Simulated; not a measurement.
Input (PBE-QIDH/def2-TZVPD) for NH as a spin-restricted closed-shell singlet, an excited state (the ground state of NH is a triplet):

Input:
```yaml
crystal:
  periodic: [false, false, false]
  atoms:
    - {symbol: N, position_ang: [-0.00000000, -0.00000000, -0.12998002]}
    - {symbol: H, position_ang: [0.00000000, 0.00000000, 0.90986017]}
basis:
  gaussian:
    orbitals: def2-TZVPD
hamiltonian:
  xc: {name: PBE-QIDH}
magnetization: {spin_polarized: false}
correlation: {electrons: outside_noble_gas}
```

End of the output:

```
WARN dft: RAYON_NUM_THREADS=1 ignored (pool sized by the plan → 1); use --threads N
Functional definition: PBE-QIDH
integrals: 0.01 GiB planned
315 factors; integrals over basis functions are off by at most 1.5e-3 eV
mean field: 0.07 GiB planned
mean field evaluation 1: about -1497.0790 eV, gradient 9.9e0 eV
mean field evaluation 2: about -1497.0787 eV, gradient 9.9e0 eV
mean field evaluation 4: about -1497.2734 eV, gradient 8.8e-1 eV
mean field evaluation 8: about -1497.2752 eV, gradient 1.5e-3 eV
mean field -1497.27516945 eV, -55.0238475878 hartree, gradient 3.8e-6 eV, S^2 0.000000; 0 other end points of the search recorded, 0 dependent functions left out; unrestricted orbitals would lower it
1 core orbitals not correlated
reference -1497.27517562 eV, -55.0238478144 hartree; 3, 3 occupied and 42, 42 virtual orbitals, 315 factors
second order -4.75933813 eV of doubles, -0.00000000 eV of singles
Total energy: -1498.86162166 eV, -55.0821486312 hartree
```
